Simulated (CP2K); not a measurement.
# SiH2F2 (SMILES [H][Si]([H])(F)F): MNDOD

What is the energy difference between two shapes of SiH2F2 at MNDOD? 

The results are computed with CP2K 2026.2.

3 further runs of the same task are left out: 1 that didn't finish, 2 set aside as unsound or not needed.

## 1. Starting point

SiH2F2: 5 atoms, total charge 0, spin state singlet. SMILES: `[H][Si]([H])(F)F`. The shape is that of a GFN2-xTB optimisation.

Bond lengths: Si1–F2 1.594 Å, Si1–F3 1.594 Å, Si1–H4 1.442 Å, Si1–H5 1.443 Å. Angles: F2–Si1–F3 103.0°, F2–Si1–H4 107.9°, F2–Si1–H5 107.9°, F3–Si1–H4 107.9°, F3–Si1–H5 108.0°, H4–Si1–H5 120.8°.

## 2. Energy and gradient at MNDOD

Contents of gas.inp:

```
&FORCE_EVAL
  METHOD QS
  &DFT
    &QS
      METHOD MNDOD
      EPS_DEFAULT 1.0E-10
      &SE
        &COULOMB
          CUTOFF [angstrom] 50
          RC_RANGE [angstrom] 0
        &END COULOMB
        &EXCHANGE
          CUTOFF [angstrom] 50
          RC_RANGE [angstrom] 0
        &END EXCHANGE
      &END SE
    &END QS
    &POISSON
      PERIODIC NONE
      POISSON_SOLVER ANALYTIC
    &END POISSON
    &SCF
      SCF_GUESS ATOMIC
      EPS_SCF 1.0E-07
      MAX_SCF 100
      &DIAGONALIZATION
        ALGORITHM STANDARD
      &END DIAGONALIZATION
      &MIXING
        METHOD DIRECT_P_MIXING
        ALPHA 0.4
      &END MIXING
    &END SCF
    &PRINT
      &MOMENTS
        PERIODIC F
        REFERENCE COM
        MAX_MOMENT 1
      &END MOMENTS
      &MO ON
        ENERGIES T
        OCCUPATION_NUMBERS T
        NDIGITS 6
        &EACH
          QS_SCF 0
        &END EACH
        ADD_LAST NUMERIC
      &END MO
      &HIRSHFELD OFF
      &END HIRSHFELD
    &END PRINT
  &END DFT
  &SUBSYS
    &CELL
      ABC 14.1 14.5 14
      PERIODIC NONE
    &END CELL
    &COORD
      UNIT bohr
      Si    -0.1726454     0.0010582    -0.1214905
      F      0.0174611    -0.0356024     2.8846669
      F      2.7136845     0.0200878    -0.9821663
      H     -1.2852783     2.3768975    -0.8608458
      H     -1.2731841    -2.3624411    -0.9201454
    &END COORD
    &TOPOLOGY
      &CENTER_COORDINATES
      &END CENTER_COORDINATES
    &END TOPOLOGY
  &END SUBSYS
  &PRINT
    &FORCES ON
    &END FORCES
  &END PRINT
&END FORCE_EVAL

&GLOBAL
  PROJECT gas
  RUN_TYPE ENERGY_FORCE
  PRINT_LEVEL MEDIUM
&END GLOBAL
```

Command:

```sh
$ OMP_NUM_THREADS=1 cp2k.psmp -i gas.inp > gas.out 2>&1
```

What it wrote:

```text
CP2K| version string:                                       CP2K version 2026.2
[...]
 GLOBAL| Method name                                                        CP2K
[...]
 GLOBAL| Run type                                                   ENERGY_FORCE
[...]
                             - Atoms:                                          5
[...]
                             - Spherical basis functions:                     19
[...]
 Number of electrons:                                                         20
[...]
     1 P_Mix/Diag. 0.40E+00    0.0     0.66520320       -35.9439649552 -3.59E+01
[...]
    14 DIIS/Diag.  0.57E-07    0.0     0.00000007       -39.5994819817 -1.28E-13
  *** SCF run converged in    14 steps ***
  Core-core repulsion energy [eV]:                            941.74313314131359
  Core Hamiltonian energy [eV]:                             -1815.93208274678682
  Two-electron integral energy [eV]:                         -406.73551023851303
  Electronic energy [eV]:                                   -2019.29983786604339
  Total energy [eV]:                                        -1077.55670472472980
  Atomic reference energy [eV]:                              1069.84918557461674
  Heat of formation [kcal/mol]:                              -177.73962810873704
[...]
 SE_DIPOLE| Moment [Debye]          0.83446552      -0.00459318       0.58852227
 SE_DIPOLE| Derivative [a.u.]       0.00000000       0.00000000       0.00000000
 ENERGY| Total FORCE_EVAL ( QS ) energy [hartree]            -39.599481981696599
 FORCES| Atomic forces [hartree/bohr]
 FORCES|   Atom     x               y               z               |f|
 FORCES|      1 -8.26345601E-02  3.35554304E-04 -5.72426057E-02   1.00525116E-01
 FORCES|      2 -1.89458336E-03 -1.24380727E-03  9.86564750E-02   9.86825038E-02
 FORCES|      3  9.20460312E-02  6.86349000E-04 -3.59946967E-02   9.88360315E-02
 FORCES|      4 -3.77739912E-03 -1.52536685E-02 -2.93669786E-03   1.59864737E-02
 FORCES|      5 -3.73948859E-03  1.54755725E-02 -2.48247465E-03   1.61133422E-02
 FORCES| Sum     2.77555756E-16 -1.38777878E-16 -3.88578059E-16
 FORCES| Total atomic force                                       4.97282017E-16
[...]
```

Run time: 0.93 s. Hardware: 1 thread of Intel Xeon 6975P-C (Granite Rapids), shared host; peak memory 0.18 GiB.

## 3. The distorted shape at the same level

Contents of molecule.inp:

```
&GLOBAL
  PROJECT_NAME molecule
  RUN_TYPE ENERGY_FORCE
  PRINT_LEVEL MEDIUM
&END

&FORCE_EVAL
  METHOD QS
  &DFT
    &QS
      METHOD MNDOD
      EPS_DEFAULT 1.0E-10
      &SE
        &COULOMB
          CUTOFF [angstrom] 50
          RC_RANGE [angstrom] 0
        &END
        &EXCHANGE
          CUTOFF [angstrom] 50
          RC_RANGE [angstrom] 0
        &END
      &END
    &END
    &POISSON
      PERIODIC NONE
      POISSON_SOLVER ANALYTIC
    &END
    &SCF
      SCF_GUESS ATOMIC
      EPS_SCF 1.0E-07
      MAX_SCF 100
      &DIAGONALIZATION
        ALGORITHM STANDARD
      &END
      &MIXING
        METHOD DIRECT_P_MIXING
        ALPHA 0.4
      &END
    &END
    &PRINT
      &MOMENTS
        PERIODIC F
        REFERENCE COM
        MAX_MOMENT 1
      &END
      &MO ON
        ENERGIES T
        OCCUPATION_NUMBERS T
        NDIGITS 6
        &EACH
          QS_SCF 0
        &END
        ADD_LAST NUMERIC
      &END
      &HIRSHFELD OFF
      &END
    &END
  &END
  &SUBSYS
    &CELL
      ABC 14.2 14.5 14.1
      PERIODIC NONE
    &END
    &COORD
      UNIT bohr
      Si    -0.1075594    -0.0463550    -0.1251792
      F     -0.0010148     0.1677567     2.9008581
      F      2.8015492     0.2059556    -1.1159872
      H     -1.2616870     2.3851008    -0.8111498
      H     -1.1387924    -2.4068913    -0.9646013
    &END
    &TOPOLOGY
      &CENTER_COORDINATES
      &END
    &END
  &END
  &PRINT
    &FORCES ON
    &END
  &END
&END
```

Command:

```sh
$ OMP_NUM_THREADS=1 cp2k.psmp molecule.inp > molecule.out
```

What it wrote:

```text
CP2K| version string:                                       CP2K version 2026.2
[...]
 GLOBAL| Method name                                                        CP2K
[...]
 GLOBAL| Run type                                                   ENERGY_FORCE
[...]
                             - Atoms:                                          5
[...]
                             - Spherical basis functions:                     19
[...]
 Number of electrons:                                                         20
[...]
     1 P_Mix/Diag. 0.40E+00    0.0     0.66939038       -36.0087825313 -3.60E+01
[...]
    15 DIIS/Diag.  0.11E-06    0.0     0.00000006       -39.6046845521 -1.07E-13
  *** SCF run converged in    15 steps ***
  Core-core repulsion energy [eV]:                            925.79914187229303
  Core Hamiltonian energy [eV]:                             -1815.97221593418249
  Two-electron integral energy [eV]:                         -375.05039960720410
  Electronic energy [eV]:                                   -2003.49741573778465
  Total energy [eV]:                                        -1077.69827386549150
  Atomic reference energy [eV]:                              1069.84918557461674
  Heat of formation [kcal/mol]:                              -181.00429030945193
[...]
 SE_DIPOLE| Moment [Debye]          0.87999281       0.65468507       0.46659990
 SE_DIPOLE| Derivative [a.u.]       0.00000000       0.00000000       0.00000000
 ENERGY| Total FORCE_EVAL ( QS ) energy [hartree]            -39.604684552117405
 FORCES| Atomic forces [hartree/bohr]
 FORCES|   Atom     x               y               z               |f|
 FORCES|      1 -4.66852857E-02  1.66037077E-02 -5.69883242E-02   7.55173365E-02
 FORCES|      2  1.18217266E-03 -4.02337601E-03  8.09781444E-02   8.10866509E-02
 FORCES|      3  5.02242240E-02 -1.54279619E-03 -1.94855025E-02   5.38937631E-02
 FORCES|      4 -3.06395849E-03 -2.37737114E-02 -5.86056975E-03   2.46763748E-02
 FORCES|      5 -1.65715252E-03  1.27361760E-02  1.35625205E-03   1.29149430E-02
 FORCES| Sum     2.77555756E-16 -1.94289029E-16 -5.55111512E-17
 FORCES| Total atomic force                                       3.43317510E-16
[...]
```

It took 1 s on 1 thread of Intel Xeon 6975P-C (Granite Rapids), shared host; peak memory 0.18 GiB.

## 4. Results

At MNDOD:

```
                                                  quantity            value
                                 first shape: total energy     -39.59948 Eh
                                first shape: dipole moment           1.02 D
                                  first shape: HOMO energy        -13.89 eV
    first shape: heat of formation at this unrelaxed shape  -177.7 kcal/mol
                     first shape: largest force on an atom       5.169 eV/Å
                             distorted shape: total energy     -39.60468 Eh
                            distorted shape: dipole moment           1.19 D
                              distorted shape: HOMO energy        -13.77 eV
distorted shape: heat of formation at this unrelaxed shape  -181.0 kcal/mol
                 distorted shape: largest force on an atom       4.170 eV/Å
                    energy change with the atoms displaced        -0.142 eV
```

What this shows: With the atoms displaced the energy falls by 0.14 eV (3.3 kcal/mol). The first shape isn't relaxed at this level, so the change isn't measured from a minimum. The largest force (first shape) is 5.17 eV/Å: the shape isn't a stationary point for this species at this level.
